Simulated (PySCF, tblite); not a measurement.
# C5H8O2: Lewis adducts, NMR shifts

What do calculations give for the Lewis adducts, NMR shifts of C5H8O2 (`CC(=O)CC(C)=O`)?

Programs: tblite 0.8.0 and PySCF 2.14.0, with routines of our own; each step states its level. All values are computed. Atoms count from 0.

### 1 The system as given

15 atoms, charge 0, multiplicity 1; geometry from: start built from the parent or by distance geometry.

### 2 Relaxing the molecule with GFN2-xTB

What the job is given:

```
{"job": {"kind": "relax", "xc": "GFN2-xTB", "basis": "xTB"}, "charge": 0, "multiplicity": 1}
C      2.241200     0.306100     0.558500
C      1.332700    -0.399100    -0.446200
O      1.730600    -1.462100    -0.956300
C      0.000300     0.208400    -0.774000
C     -0.972000     0.233300     0.406700
C     -2.436200     0.377300     0.028000
O     -0.606800     0.215900     1.559500
H      1.995300     0.004900     1.585500
H      2.103100     1.386100     0.463600
H      3.262500     0.074200     0.356900
H     -0.446800    -0.409100    -1.564400
H      0.143800     1.202100    -1.134400
H     -2.589200     1.315400    -0.492800
H     -3.022100     0.395500     0.939100
H     -2.745200    -0.454700    -0.573500
```

Command:

```sh
OMP_NUM_THREADS=1 python redox_run.py task.json out
```

The driver reads the jobs from task.json and runs them one after another.

What it wrote:

```text
step      E/eV     max force
  0    -622.82727    3.074
  1    -622.88991    3.248
  2    -622.95425    0.469
  3    -622.96132    0.251
  4    -622.96771    0.188
  5    -622.97128    0.195
  6    -622.97458    0.172
  7    -622.97726    0.146
  8    -622.97960    0.150
  9    -622.98172    0.169
 10    -622.98410    0.134
 11    -622.98721    0.152
 12    -622.98914    0.126
 13    -622.99062    0.092
 14    -622.99145    0.067
 15    -622.99211    0.066
 16    -622.99279    0.076
 17    -622.99355    0.070
 18    -622.99424    0.057
 19    -622.99476    0.049
 20    -622.99515    0.052
 21    -622.99555    0.054
 22    -622.99600    0.054
 23    -622.99648    0.056
 24    -622.99701    0.056
 25    -622.99772    0.073
 26    -622.99870    0.095
 27    -622.99991    0.106
 28    -623.00120    0.102
 29    -623.00248    0.099
 30    -623.00391    0.098
 31    -623.00565    0.114
 32    -623.00737    0.096
 33    -623.00871    0.081
 34    -623.00969    0.070
 35    -623.01051    0.073
 36    -623.01134    0.079
 37    -623.01188    0.111
 38    -623.01268    0.077
 39    -623.01334    0.076
 40    -623.01504    0.076
 41    -623.01597    0.084
 42    -623.01740    0.104
 43    -623.01846    0.106
 44    -623.01996    0.115
 45    -623.02164    0.103
 46    -623.02284    0.115
 47    -623.02316    0.086
 48    -623.02405    0.051
 49    -623.02446    0.060
 50    -623.02511    0.076
 51    -623.02588    0.067
 52    -623.02671    0.072
 53    -623.02748    0.073
 54    -623.02820    0.074
 55    -623.02886    0.066
 56    -623.02948    0.059
 57    -623.02985    0.072
 58    -623.03049    0.077
 59    -623.03095    0.062
 60    -623.03173    0.045
 61    -623.03209    0.055
 62    -623.03307    0.076
 63    -623.03410    0.088
 64    -623.03562    0.089
 65    -623.03701    0.082
 66    -623.03822    0.085
 67    -623.03929    0.129
 68    -623.04052    0.119
 69    -623.04220    0.108
 70    -623.04623    0.126
 71    -623.04831    0.113
 72    -623.05045    0.181
 73    -623.05180    0.134
 74    -623.05325    0.136
 75    -623.05509    0.126
 76    -623.05670    0.087
 77    -623.05758    0.075
 78    -623.05841    0.092
 79    -623.05936    0.085
 80    -623.06041    0.078
 81    -623.06131    0.105
 82    -623.06209    0.118
 83    -623.06269    0.093
 84    -623.06383    0.110
 85    -623.06527    0.154
 86    -623.06744    0.134
 87    -623.06907    0.110
 88    -623.07106    0.219
 89    -623.07370    0.199
 90    -623.07684    0.204
 91    -623.08208    0.219
 92    -623.08700    0.224
 93    -623.08572    0.787
 94    -623.09482    0.150
 95    -623.09759    0.119
 96    -623.10003    0.422
 97    -623.10225    0.121
 98    -623.10349    0.097
 99    -623.10465    0.104
100    -623.10496    0.167
101    -623.10544    0.121
102    -623.10577    0.048
103    -623.10595    0.036
104    -623.10607    0.039
105    -623.10618    0.031
106    -623.10630    0.023
107    -623.10636    0.020
108    -623.10640    0.016
109    -623.10644    0.021
110    -623.10652    0.025
111    -623.10667    0.035
112    -623.10689    0.049
113    -623.10715    0.045
114    -623.10737    0.031
115    -623.10751    0.021
116    -623.10761    0.022
117    -623.10768    0.026
118    -623.10772    0.016
119    -623.10774    0.008
```

The steps of the relaxation: (not every step is listed)

```tsv
step	energy from step 0 (eV)	largest force (eV/Å)
0	0.0000	3.0744
1	-0.0626	3.2479
2	-0.1270	0.4690
3	-0.1341	0.2512
4	-0.1404	0.1881
5	-0.1440	0.1955
6	-0.1473	0.1720
7	-0.1500	0.1462
8	-0.1523	0.1504
18	-0.1670	0.0573
28	-0.1739	0.1025
38	-0.1854	0.0770
48	-0.1968	0.0510
58	-0.2032	0.0765
68	-0.2133	0.1187
78	-0.2311	0.0916
88	-0.2438	0.2195
98	-0.2762	0.0966
108	-0.2791	0.0157
114	-0.2801	0.0308
115	-0.2802	0.0207
116	-0.2803	0.0220
117	-0.2804	0.0261
118	-0.2804	0.0156
119	-0.2805	0.0077
```

Distances of close pairs at the start and the end, largest changes first:

```tsv
bond	before (Å)	after (Å)	change (Å)
C1–O2	1.244	1.203	-0.041
C0–C1	1.527	1.498	-0.029
C1–C3	1.501	1.524	+0.023
C3–H11	1.067	1.088	+0.021
C4–C5	1.519	1.498	-0.021
C0–H9	1.067	1.087	+0.020
C5–H14	1.072	1.089	+0.017
C3–H10	1.098	1.088	-0.010
```

The end geometry stands in the next job.

### 3 Harmonic vibrations with GFN2-xTB

What the job is given:

```
{"job": {"kind": "ir", "xc": "GFN2-xTB", "basis": "xTB"}, "charge": 0, "multiplicity": 1}
C      2.134116     0.049013     0.466845
C      0.998028    -0.301467    -0.445019
O      0.802204    -1.397915    -0.900471
C      0.039055     0.853295    -0.706045
C     -1.006473     0.748694     0.397413
C     -2.158479    -0.146297     0.055172
O     -0.863645     1.304180     1.455232
H      1.734352     0.523831     1.361884
H      2.793083     0.762121    -0.025356
H      2.699391    -0.839851     0.734186
H     -0.427208     0.728341    -1.681365
H      0.560152     1.805430    -0.629653
H     -2.764154     0.317982    -0.721355
H     -2.775524    -0.326302     0.931384
H     -1.773726    -1.086699    -0.336676
```

What it wrote:

```text
mode    cm-1     km/mol
  1      43.2     12.30
  2      65.9      9.74
  3     136.6      0.85
  4     166.7      0.96
  5     168.7      1.41
  6     327.2      1.37
  7     417.5      1.60
  8     484.4     10.39
  9     498.8      0.86
 10     532.6     30.16
 11     609.4      0.14
 12     832.2      0.53
 13     859.0     20.92
 14     925.0     30.57
 15     961.2      1.45
 16     965.4      2.03
 17    1019.5     19.28
 18    1054.3     10.18
 19    1104.0      4.20
 20    1147.5    447.24
 21    1199.3     85.96
 22    1210.0     60.53
 23    1367.8     81.32
 24    1368.6     12.49
 25    1429.4     11.86
 26    1445.4     11.10
 27    1448.9     13.67
 28    1451.8     16.61
 29    1453.8      0.72
 30    1762.6    683.02
 31    1786.7     47.78
 32    3017.1      0.46
 33    3017.4      1.89
 34    3019.5      6.51
 35    3024.0      0.19
 36    3025.8      3.32
 37    3033.3     15.96
 38    3057.6     11.24
 39    3058.5     10.78
ZPE 313.999  H(298)-E 338.357  G(298)-E 230.459 kJ/mol  S 361.89 J/(mol K)
```

Which atoms move in the most intense modes:

```tsv
cm⁻¹	km/mol	atoms
533	30.2	O6 16 %, O2 16 %, C1 10 %
925	30.6	C3 28 %, H11 13 %, H10 13 %
1148	447.2	C4 29 %, C1 28 %
1199	86.0	H10 38 %, H11 32 %, C3 19 %
1210	60.5	C4 29 %, C1 28 %, H11 14 %
1368	81.3	H7 27 %, H8 24 %, C0 16 %, H9 15 %
1763	683.0	C1 31 %, C4 31 %, O2 18 %, O6 18 %
1787	47.8	C4 31 %, C1 31 %, O6 18 %, O2 18 %
```

### 4 Optimising the geometry at PBE0-D3(BJ)/ma-def2-SVP

The job, as its differences from that of step 3:

```diff
@@ -1,2 +1,2 @@
-{"job": {"kind": "ir", "xc": "GFN2-xTB", "basis": "xTB"}, "charge": 0, "multiplicity": 1}
+{"job": {"xc": "PBE0", "basis": "ma-def2-SVP", "d3": "d3bj", "grid": 1, "kind": "geom"}, "charge": 0, "multiplicity": 1}
 C      2.134116     0.049013     0.466845
```

What it wrote:

```text
step   0  E = -345.16870414  max force = 0.009698
step   1  E = -345.17024407  max force = 0.002545
step   2  E = -345.17027733  max force = 0.000286
step   3  E = -345.17027246  max force = 0.000255
step   4  E = -345.17026734  max force = 0.000082
step   5  E = -345.17027052  max force = 0.000067
step   6  E = -345.17026939  max force = 0.000024
optimisation converged
```

It took 66 s on 1 thread of Arm Neoverse V1, shared host; peak memory 0.65 GiB.

Relaxation path:

```tsv
step	energy from step 0 (eV)	largest force component (eV/Å)
0	0.0000	0.4987
1	-0.0419	0.1309
2	-0.0428	0.0147
3	-0.0427	0.0131
4	-0.0425	0.0042
5	-0.0426	0.0034
6	-0.0426	0.0012
```

Close pairs (by a distance rule), those that changed most:

```tsv
bond	before (Å)	after (Å)	change (Å)
C0–H8	1.089	1.102	+0.014
C5–H12	1.089	1.102	+0.014
C5–H14	1.089	1.102	+0.013
C0–H7	1.089	1.101	+0.012
C3–H11	1.088	1.098	+0.010
C5–H13	1.087	1.097	+0.010
C0–H9	1.087	1.097	+0.010
C3–H10	1.088	1.098	+0.010
```

The next job starts from the end point, and lists it.

```tsv
at the end point	value
rotational constants (GHz, main isotopes)	4.133, 1.975, 1.554
dipole moment (D)	1.50
```

### 5 Harmonic vibrations (C5H8O2): PBE0-D3(BJ)/ma-def2-SVP

What the job is given:

```
{"job": {"xc": "PBE0", "basis": "ma-def2-SVP", "d3": "d3bj", "grid": 2, "kind": "hessian"}, "charge": 0, "multiplicity": 1}
C      2.156250     0.026117     0.481014
C      1.041671    -0.279799    -0.476371
O      0.902753    -1.354308    -1.011204
C      0.035784     0.842214    -0.713758
C     -1.024756     0.751478     0.378352
C     -2.195798    -0.141742     0.089923
O     -0.883907     1.342994     1.422561
H      1.754246     0.496987     1.391996
H      2.838893     0.758786     0.020295
H      2.712450    -0.886623     0.727056
H     -0.407770     0.698783    -1.708067
H      0.520293     1.824979    -0.636073
H     -2.810170     0.309404    -0.706309
H     -2.806512    -0.277348     0.990823
H     -1.844588    -1.113082    -0.293078
```

What it wrote:

```text
coarse grid: 12568 points
cycle   1  E = -344.8883132068  dE =  9.106e-01  |g| = 1.027e+00  |ddm| = 4.508e+00
cycle   2  E = -344.1334760854  dE =  7.548e-01  |g| = 2.213e+00  |ddm| = 4.303e+00
cycle   3  E = -345.1019320635  dE = -9.685e-01  |g| = 1.633e-01  |ddm| = 3.459e+00
cycle   4  E = -345.1079402155  dE = -6.008e-03  |g| = 6.306e-02  |ddm| = 2.746e-01
cycle   5  E = -345.1088941327  dE = -9.539e-04  |g| = 7.111e-03  |ddm| = 8.527e-02
cycle   6  E = -345.1089036932  dE = -9.561e-06  |g| = 2.394e-03  |ddm| = 9.671e-03
final grid: 121432 points
cycle   7  E = -345.1701951943  dE =  8.305e-06  |g| = 1.714e-02  |ddm| = 6.339e-02
cycle   8  E = -345.1700114092  dE =  1.838e-04  |g| = 3.516e-02  |ddm| = 5.077e-02
cycle   9  E = -345.1702528762  dE = -2.415e-04  |g| = 1.864e-03  |ddm| = 3.552e-02
cycle  10  E = -345.1702536747  dE = -7.985e-07  |g| = 1.182e-04  |ddm| = 1.956e-03
cycle  11  E = -345.1702536778  dE = -3.071e-09  |g| = 4.709e-05  |ddm| = 2.870e-04
cycle  12  E = -345.1702536783  dE = -5.155e-10  |g| = 1.520e-05  |ddm| = 8.795e-05
cycle  13  E = -345.1702536783  dE = -4.161e-11  |g| = 8.129e-06  |ddm| = 2.941e-05
converged SCF energy = -345.1702536783

mode    cm-1
  1      49.0
  2      55.4
  3     142.1
  4     151.6
  5     152.4
  6     330.7
  7     416.6
  8     496.7
  9     506.3
 10     559.3
 11     627.6
 12     807.7
 13     834.3
 14     904.9
 15     939.6
 16     979.0
 17    1053.0
 18    1066.2
 19    1133.0
 20    1198.1
 21    1255.1
 22    1275.3
 23    1372.1
 24    1378.3
 25    1428.7
 26    1432.9
 27    1442.7
 28    1442.8
 29    1453.0
 30    1830.1
 31    1858.5
 32    3058.5
 33    3058.9
 34    3102.0
 35    3147.3
 36    3147.8
 37    3186.6
 38    3201.8
 39    3201.9
ZPE 321.064  H(298)-E 345.440  G(298)-E 235.568 kJ/mol  S 368.51 J/(mol K)
```

It took 10 min on 1 thread of Arm Neoverse V1, shared host; peak memory 2.4 GiB.

Zero-point energy 321.06 kJ/mol (xTB gave 314.00).

### 6 Single point (C5H8O2): wB97X-D3(BJ)/ma-def2-SVP

Geometry: PBE0-D3(BJ)/ma-def2-SVP.

The job, as its differences from that of step 5:

```diff
@@ -1,2 +1,2 @@
-{"job": {"xc": "PBE0", "basis": "ma-def2-SVP", "d3": "d3bj", "grid": 2, "kind": "hessian"}, "charge": 0, "multiplicity": 1}
+{"job": {"kind": "sp", "xc": "wB97X", "basis": "ma-def2-SVP", "d3": "d3bj", "grid": 2}, "charge": 0, "multiplicity": 1}
 C      2.156250     0.026117     0.481014
```

What it wrote:

```text
coarse grid: 12568 points
cycle   1  E = -345.3601971111  dE =  1.188e+00  |g| = 1.097e+00  |ddm| = 4.419e+00
cycle   2  E = -345.1104038088  dE =  2.498e-01  |g| = 1.676e+00  |ddm| = 2.944e+00
cycle   3  E = -345.6217632702  dE = -5.114e-01  |g| = 5.939e-02  |ddm| = 1.771e+00
cycle   4  E = -345.6229148706  dE = -1.152e-03  |g| = 3.148e-02  |ddm| = 1.604e-01
cycle   5  E = -345.6232257003  dE = -3.108e-04  |g| = 9.357e-03  |ddm| = 6.842e-02
cycle   6  E = -345.6232688592  dE = -4.316e-05  |g| = 2.561e-03  |ddm| = 2.827e-02
cycle   7  E = -345.6232735012  dE = -4.642e-06  |g| = 7.050e-04  |ddm| = 1.153e-02
final grid: 121432 points
cycle   8  E = -345.6844896338  dE = -1.929e-05  |g| = 7.689e-03  |ddm| = 4.210e-02
cycle   9  E = -345.6844809472  dE =  8.687e-06  |g| = 1.052e-02  |ddm| = 1.660e-02
cycle  10  E = -345.6845008177  dE = -1.987e-05  |g| = 3.426e-04  |ddm| = 8.950e-03
cycle  11  E = -345.6845008459  dE = -2.823e-08  |g| = 1.499e-04  |ddm| = 7.880e-04
cycle  12  E = -345.6845008529  dE = -6.919e-09  |g| = 2.111e-05  |ddm| = 3.356e-04
converged SCF energy = -345.6845008529
```

It took 13 s on 1 thread of Arm Neoverse V1, shared host; peak memory 0.88 GiB.

The fields below are evaluated on a grid from the run's orbitals.

Frontier orbitals at wB97X/ma-def2-SVP, with the share of their density that lies nearest to each atom:

```tsv
orbital	energy (eV)	lies on
HOMO	-10.05	O2, O6 about 32 % each; C3 12 %
LUMO	0.76	C1, C4 about 22 % each; O2, O6 about 16 % each
```

ELF in a plane through or near 5 of the atoms.

Values, 10 rows by 14 columns:
```
0.00 0.00 0.00 0.00 0.00 0.00 0.00 0.00 0.00 0.00 0.00 0.00 0.00 0.00
0.00 0.00 0.00 0.00 0.00 0.00 0.00 0.04 0.07 0.02 0.00 0.00 0.00 0.00
0.00 0.00 0.00 0.00 0.06 0.01 0.16 0.75 0.87 0.67 0.01 0.00 0.00 0.00
0.00 0.00 0.01 0.14 0.96 0.85 0.05 0.79 0.57 0.34 0.02 0.05 0.00 0.00
0.00 0.00 0.08 0.48 0.65 0.73 0.03 0.46 0.33 0.75 0.75 0.41 0.02 0.00
0.00 0.00 0.08 0.67 0.24 0.92 0.46 0.11 0.32 0.30 0.46 0.37 0.03 0.00
0.00 0.00 0.02 0.10 0.05 0.63 0.82 0.17 0.09 0.97 0.41 0.08 0.00 0.00
0.00 0.00 0.00 0.00 0.28 0.85 0.71 0.77 0.01 0.37 0.07 0.00 0.00 0.00
0.00 0.00 0.00 0.00 0.08 0.39 0.49 0.34 0.01 0.00 0.00 0.00 0.00 0.00
0.00 0.00 0.00 0.00 0.00 0.00 0.00 0.00 0.00 0.00 0.00 0.00 0.00 0.00
```
The map spans 10.9 Å across and 8.9 Å up, centred on the molecule. Atoms in the plane (x, y in Å): C0 (-2.2, 0.1), O2 (-0.8, -1.8), C5 (2.2, -0.1), O6 (0.8, 1.9), H7 (-1.8, 1.2).

On the surface of density 0.002 e/bohr³ the electrostatic potential runs from -1.57 V near O2 to 1.26 V near C1.

### 7 Relaxing the molecule with GFN2-xTB

This step treats C₅H₉O₂−, `CC(=O)C[C@@H](C)[O-]`.

What the job is given:

```
{"job": {"kind": "relax", "xc": "GFN2-xTB", "basis": "xTB"}, "charge": -1, "multiplicity": 1}
C      2.172500     0.020000     0.475700
C      1.030900    -0.271100    -0.499400
O      0.920200    -1.361900    -1.008000
C      0.033300     0.856800    -0.734400
C     -1.028000     0.747600     0.389700
C     -2.206800    -0.143500     0.081100
O     -0.883500     1.348800     1.411600
H      1.765700     0.506000     1.397000
H      2.847900     0.751900     0.019100
H      2.703100    -0.889300     0.732400
H     -0.414700     0.694800    -1.714900
H      0.511800     1.818300    -0.636200
H     -2.821300     0.311700    -0.689700
H     -2.799100    -0.279300     0.981900
H     -1.852100    -1.096200    -0.292600
H     -1.477700     1.692900     0.034200
```

What it wrote:

```text
step      E/eV     max force
  0    -638.99022   14.197
  1    -640.54786    6.093
  2    -641.15383    3.988
  3    -641.79335    1.958
  4    -641.88395    1.031
  5    -641.98100    0.833
  6    -642.01635    0.658
  7    -642.06164    0.468
  8    -642.08139    0.395
  9    -642.10230    0.393
 10    -642.11526    0.349
 11    -642.12572    0.299
 12    -642.13420    0.327
 13    -642.14071    0.324
 14    -642.14681    0.291
 15    -642.15459    0.323
 16    -642.16417    0.311
 17    -642.17568    0.373
 18    -642.19032    0.404
 19    -642.21105    0.492
 20    -642.23699    0.493
 21    -642.25894    0.409
 22    -642.27372    0.261
 23    -642.28196    0.266
 24    -642.28831    0.282
 25    -642.29432    0.240
 26    -642.29885    0.219
 27    -642.30242    0.170
 28    -642.30590    0.212
 29    -642.30945    0.170
 30    -642.31254    0.144
 31    -642.31509    0.161
 32    -642.31777    0.178
 33    -642.32158    0.234
 34    -642.32708    0.213
 35    -642.33213    0.190
 36    -642.33612    0.123
 37    -642.33933    0.136
 38    -642.34225    0.132
 39    -642.34455    0.144
 40    -642.34600    0.088
 41    -642.34681    0.062
 42    -642.34735    0.058
 43    -642.34779    0.062
 44    -642.34819    0.056
 45    -642.34856    0.052
 46    -642.34897    0.051
 47    -642.34944    0.062
 48    -642.34996    0.073
 49    -642.35045    0.066
 50    -642.35083    0.051
 51    -642.35110    0.047
 52    -642.35135    0.037
 53    -642.35163    0.044
 54    -642.35196    0.046
 55    -642.35233    0.050
 56    -642.35275    0.051
 57    -642.35321    0.054
 58    -642.35372    0.065
 59    -642.35427    0.053
 60    -642.35487    0.068
 61    -642.35544    0.057
 62    -642.35592    0.045
 63    -642.35628    0.043
 64    -642.35659    0.041
 65    -642.35688    0.043
 66    -642.35715    0.037
 67    -642.35738    0.038
 68    -642.35759    0.034
 69    -642.35782    0.042
 70    -642.35804    0.033
 71    -642.35820    0.031
 72    -642.35833    0.025
 73    -642.35843    0.023
 74    -642.35852    0.021
 75    -642.35859    0.017
 76    -642.35863    0.016
 77    -642.35867    0.016
 78    -642.35869    0.014
 79    -642.35871    0.009
```

The steps of the relaxation: (not every step is listed)

```tsv
step	energy from step 0 (eV)	largest force (eV/Å)
0	0.0000	14.1968
1	-1.5576	6.0935
2	-2.1636	3.9882
3	-2.8031	1.9585
4	-2.8937	1.0306
5	-2.9908	0.8328
6	-3.0261	0.6584
7	-3.0714	0.4677
8	-3.0912	0.3947
14	-3.1566	0.2913
20	-3.2468	0.4927
26	-3.3086	0.2190
32	-3.3275	0.1784
38	-3.3520	0.1316
44	-3.3580	0.0562
50	-3.3606	0.0515
56	-3.3625	0.0508
62	-3.3657	0.0454
68	-3.3674	0.0344
74	-3.3683	0.0212
75	-3.3684	0.0166
76	-3.3684	0.0156
77	-3.3684	0.0161
78	-3.3685	0.0139
79	-3.3685	0.0091
```

Distances of close pairs at the start and the end, largest changes first:

```tsv
bond	before (Å)	after (Å)	change (Å)
C4–O6	1.194	1.303	+0.109
C3–C4	1.550	1.647	+0.097
C1–C3	1.524	1.471	-0.053
C4–C5	1.510	1.555	+0.046
C0–C1	1.529	1.492	-0.037
C4–H15	1.106	1.133	+0.027
C1–O2	1.209	1.233	+0.024
C3–H11	1.078	1.089	+0.011
```

The end geometry stands in the next job.

### 8 Infrared spectrum with GFN2-xTB

What the job is given:

```
{"job": {"kind": "ir", "xc": "GFN2-xTB", "basis": "xTB"}, "charge": -1, "multiplicity": 1}
C      1.827099    -0.056570     0.499855
C      0.947989    -0.238381    -0.691681
O      0.851394    -1.299002    -1.312635
C      0.086652     0.934259    -0.909784
C     -0.984137     1.044527     0.337088
C     -1.925312    -0.187334     0.211284
O     -0.426762     1.200732     1.504912
H      1.116419     0.332040     1.272941
H      2.565596     0.726589     0.341641
H      2.315767    -0.979650     0.806121
H     -0.478026     0.873117    -1.841218
H      0.653239     1.863339    -0.862026
H     -2.425700    -0.204615    -0.757008
H     -2.676127    -0.141946     1.000018
H     -1.351306    -1.102787     0.331525
H     -1.594482     1.943406     0.016455
```

What it wrote:

```text
mode    cm-1     km/mol
  1      83.8     10.09
  2     135.2      5.81
  3     174.6      0.52
  4     249.0     36.27
  5     336.9      3.41
  6     380.1      4.81
  7     410.4     11.02
  8     445.9      6.59
  9     496.3     23.94
 10     522.5      2.55
 11     641.8     15.85
 12     682.5     76.50
 13     851.1     25.37
 14     890.6     10.15
 15     934.1     11.03
 16     978.8      6.48
 17    1004.2     44.46
 18    1025.3     16.94
 19    1058.5     54.31
 20    1121.7     13.42
 21    1146.2    116.43
 22    1212.2     27.84
 23    1293.6    209.19
 24    1309.9    101.66
 25    1362.0     65.26
 26    1376.8     66.55
 27    1388.6      4.81
 28    1427.1     61.02
 29    1459.0      0.35
 30    1474.8     30.61
 31    1496.2      3.82
 32    1511.2      2.98
 33    1671.3    676.79
 34    2414.8    545.63
 35    2597.0    190.38
 36    2966.9     28.98
 37    2979.2    159.63
 38    2982.8     50.51
 39    2996.1     79.77
 40    3007.8     75.42
 41    3011.8     78.19
 42    3032.3     37.24
ZPE 338.189  H(298)-E 361.059  G(298)-E 255.530 kJ/mol  S 353.95 J/(mol K)
```

Which atoms move in the most intense modes:

```tsv
cm⁻¹	km/mol	atoms
1146	116.4	H11 49 %, C4 12 %
1294	209.2	C4 34 %, H15 30 %, O6 25 %
1310	101.7	H15 45 %, C4 12 %, C1 12 %, C3 12 %
1671	676.8	C1 64 %, O2 31 %
2415	545.6	H15 93 %
2597	190.4	H7 92 %
2979	159.6	H12 74 %, H10 16 %
2996	79.8	H13 91 %
```

### 9 Optimising the geometry at PBE0-D3(BJ)/ma-def2-SVP

This step treats C₅H₉O₂−, `CC(=O)C[C@@H](C)[O-]`.

The job, as its differences from that of step 8:

```diff
@@ -1,2 +1,2 @@
-{"job": {"kind": "ir", "xc": "GFN2-xTB", "basis": "xTB"}, "charge": -1, "multiplicity": 1}
+{"job": {"xc": "PBE0", "basis": "ma-def2-SVP", "d3": "d3bj", "grid": 1, "kind": "geom"}, "charge": -1, "multiplicity": 1}
 C      1.827099    -0.056570     0.499855
```

What it wrote:

```text
step   0  E = -345.78175555  max force = 0.014118
step   1  E = -345.78452740  max force = 0.001744
step   2  E = -345.78468990  max force = 0.000987
step   3  E = -345.78473411  max force = 0.000405
step   4  E = -345.78473901  max force = 0.000143
optimisation converged
```

Wall time 54 s (1 thread of Arm Neoverse V1, shared host); peak memory 0.69 GiB.

Relaxation path:

```tsv
step	energy from step 0 (eV)	largest force component (eV/Å)
0	0.0000	0.7260
1	-0.0754	0.0897
2	-0.0798	0.0508
3	-0.0811	0.0208
4	-0.0812	0.0074
```

Close pairs (by a distance rule), those that changed most:

```tsv
bond	before (Å)	after (Å)	change (Å)
C3–C4	1.647	1.618	-0.029
C1–C3	1.471	1.489	+0.017
C4–O6	1.303	1.320	+0.017
C5–H14	1.087	1.103	+0.016
C5–H12	1.090	1.106	+0.016
C0–H8	1.088	1.102	+0.014
C3–H11	1.089	1.102	+0.012
C5–H13	1.090	1.102	+0.012
```

The final coordinates are the input of the step that follows.

```tsv
at the end point	value
point group (found at 0.08 Å tolerance)	C1
rotational constants (GHz, main isotopes)	3.832, 2.072, 1.681
```

(Part 1 of 4 ends here.)
